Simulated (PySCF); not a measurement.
# Unknown compound

Molecular formula: C4H4F2. Simulated spectra:

¹H NMR (600 MHz, computed): δ 5.27 (m, 2H), 2.27 (ddd, J = 5.7, 3.1, 1.8 Hz, 2H).

¹³C{¹H} NMR (computed): δ 140.7 (C, dd, J = 487.6, 14.6 Hz), 82.8 (CH2, d, J = 249.9 Hz), 74.5 (C, dd, J = 24.1, 21.2 Hz), 26.6 (CH2, dd, J = 13.9, 9.8 Hz).

How the numbers were obtained: couplings computed with B3LYP/pcJ-1 (spin–dipole term only in couplings to heteroatoms), coordinates at the PBE0-D3(BJ)/def2-SVP level, σ from GIAO-KT3/pcSseg-2, in PySCF 2.14 (isolated molecule, single conformer, no relativistic terms, averaged over atoms made equivalent by symmetry, fast rotation or ring inversion).

Chemical shifts δ = σref − σ; ¹H, ¹³C against TMS, all at this level.

Which of these isomers gave the spectra?
A. C#CC(C)(F)F
B. FCC1=C(F)C1
C. CC1=CC1(F)F

Results:

B. 

1. The formula gives 2 degrees of unsaturation (1 ring in the answer).
2. 4 carbon signals for 4 carbons: no two carbons are equivalent.
3. Carbon types of the structure: 2 × C, 2 × CH2, which accounts for all hydrogens.
4. δC 140.7, 74.5: fully substituted alkene carbon.
5. δC 82.8: allylic sp3 CH2 bonded to F; deshielded by the electronegative neighbour.
6. δC 26.6: three-membered-ring carbon; carbons of three-membered rings are unusually shielded.
7. δH 5.27: hydrogen on an allylic sp3 CH2 bonded to F; its carbon carries F, hence the downfield position.
8. δH 2.27: hydrogen on a three-membered-ring carbon.

The others: C#CC(C)(F)F has carbons computed at 117.6, 75.3, 69.1, 28.5, with a different DEPT pattern; CC1=CC1(F)F has carbons computed at 138.3, 118.2, 107.5, 11.2, with a different DEPT pattern.

Common functionals overestimate the size of one-bond C–F couplings by tens of Hz; these are unscaled. Multiplet labels drop couplings under 1 Hz and merge nearly equal ones. Shifts are as computed, not scaled to solution data. Of 1211 compounds with measured shifts, 218 miss one by over three times the rms of a fit or turn the order of signals round; such compounds aren't used in these exercises.

Wall-clock times with 10 atoms in the input: B3LYP/pcJ-1 indirect spin-spin coupling, 37 s; KT3/pcSseg-2 NMR shielding (3 runs), 62 to 64 s each. They ran on one thread of Arm Neoverse N1. The times give a sense of scale, and aren't a controlled comparison. The hosts were shared, so the times are rough.
